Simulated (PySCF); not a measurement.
Ranking problems on computed properties.

All species are isolated and taken at one optimised geometry, non-relativistic unless stated; the electronic structure was computed with PySCF and density fitting.

The conformers computed, where there is a choice (atom-mapped SMILES and torsion angles):
- `[CH2:1]=[C:2]1[CH2:3][CH2:4][C@@H:5]1[CH2:6][F:7]`: C4–C5–C6–F7 75°
- `[CH3:1][CH2:2][Si:3]([PH2:4])([PH2:5])[C:6]#[N:7]`: C1–C2–Si3–P4 -165°, H–P4–Si3–C2 -165°, H–P4–Si3–C2 -72°, H–P5–Si3–C2 -178°, H–P5–Si3–C2 89°
- `[H]/[N:2]=[CH:3]\[C@:4]12[CH2:5][C@H:6]1[CH2:7]2`: N2–C3–C4–C5 -175°
- `[CH3:1]/[CH:2]=[CH:3]\[CH2:4][C:5]#[N:6]`: C2–C3–C4–C5 -122°
- `[CH2:1]=[C:2]([CH3:3])[CH2:4][C:5]#[N:6]`: C1–C2–C4–C5 121°
- `[CH3:1][C:2](=[O:3])/[CH:4]=[C:5](/[CH3:6])[O-:7]`: C1–C2–C4–C5 0°

The conformers of `C#C[C@H]1CC[CH2][AlH]1` aren't listed.

**Question.** Rank by dipole moment, lowest first (wB97X-D/def2-SVPD at GFN2-xTB geometries).
A. `CC[Si](P)(P)C#N` (C3H9NP2Si)
B. `FC[C@@H]1C(=C)CC1` (C6H9F)
C. `N(/[H])=C(/C#CC)C` (C5H7N)
D. `C=O` (CH2O)

**Answer.** B (1.72 D), D (2.47 D), A (2.67 D), C (3.17 D).

**Question.** Rank by vertical ionisation energy, lowest first (ΔSCF B3LYP/def2-SVPD at PBE0-D3(BJ)/def2-SVP geometries).
A. `C/C=C\CC#N`
B. `[AlH]1[C@H](CC[CH2]1)C#C`
C. `C=C(C)CC#N`
D. `C1[C@]2(/C=N\[H])C[C@H]12`

**Answer.** B (8.28 eV), D (9.18 eV), A (9.87 eV), C (10.00 eV).

**Question.** By how much do the two ends of that ranking differ?

**Answer.** By 1.72 eV, between `C=C(C)CC#N` and `C#C[C@H]1CC[CH2][AlH]1`.

**Question.** Rank by smallest rotational constant, highest first (PBE0-D3(BJ)/def2-SVP).
A. `CC(=O)/C=C(/C)[O-]`
B. `[Br][Mn][Br]` [sextet]
C. `C=C(C)CC#N`
D. `[H]/N=C\[C@]12C[C@H]1C2`
E. `C/C=C\CC#N`

**Answer.** D (2.465 GHz), C (1.979 GHz), E (1.615 GHz), A (1.325 GHz), B (0.590 GHz).

**Question.** Give the two extremes of that set in cm⁻¹.

**Answer.** `[Br][Mn][Br]` [sextet state]: 0.0197 cm⁻¹; `[H]/N=C\[C@]12C[C@H]1C2`: 0.0822 cm⁻¹.

**Question.** Rank by electronic spatial extent ⟨r²⟩ about the centre of nuclear charge, highest first (wB97X-D/def2-SVPD at GFN2-xTB geometries).
A. `C=C1CC[C@@H]1CF` (C6H9F)
B. `[H]/N=C(/C)C#CC` (C5H7N)
C. `CC[Si](P)(P)C#N` (C3H9NP2Si)
D. `C=O` (CH2O)

**Answer.** C (1526 bohr²), A (831 bohr²), B (792 bohr²), D (60 bohr²).

**Question.** Rank by lowest triplet excitation (Tamm–Dancoff), lowest first (TDA wB97X-D/def2-SVPD at GFN2-xTB geometries).
A. `C(#C/C(=N\[H])C)C` (C5H7N)
B. `C=O` (CH2O)
C. `FC[C@H]1CCC1=C` (C6H9F)
D. `P[Si](C#N)(P)CC` (C3H9NP2Si)

**Answer.** B (3.48 eV), A (4.09 eV), C (4.41 eV), D (5.51 eV).

**Question.** Give the two extremes of that set in kJ/mol.

**Answer.** `C=O` (formaldehyde): 336 kJ/mol; `CC[Si](P)(P)C#N`: 531 kJ/mol.

**Question.** Rank by lowest singlet excitation, highest first (TDDFT wB97X-D/def2-SVPD at GFN2-xTB geometries).
A. `C(#N)[Si](P)(CC)P` (C3H9NP2Si)
B. `[H]/N=C(/C)C#CC` (C5H7N)
C. `C=C1CC[C@@H]1CF` (C6H9F)
D. `C=O` (CH2O)

**Answer.** C (6.96 eV), A (6.32 eV), B (4.82 eV), D (4.09 eV).

Wall time of the runs: TDDFT wB97X-D/def2-SVPD (4 runs, 4 to 16 atoms), 1.3 to 66 s each; PBE0-D3(BJ)/def2-SVP geometry optimisation (5 runs, 3 to 14 atoms), 26 s to 2.3 min each; TDDFT B3LYP/def2-SVPD (4 runs, 13 to 16 atoms), 47 s to 5 min each. They ran on one thread of various Arm Neoverse and Intel Xeon processors (where recorded). The times give a sense of scale, and aren't a controlled comparison. Some hosts were shared with other jobs.
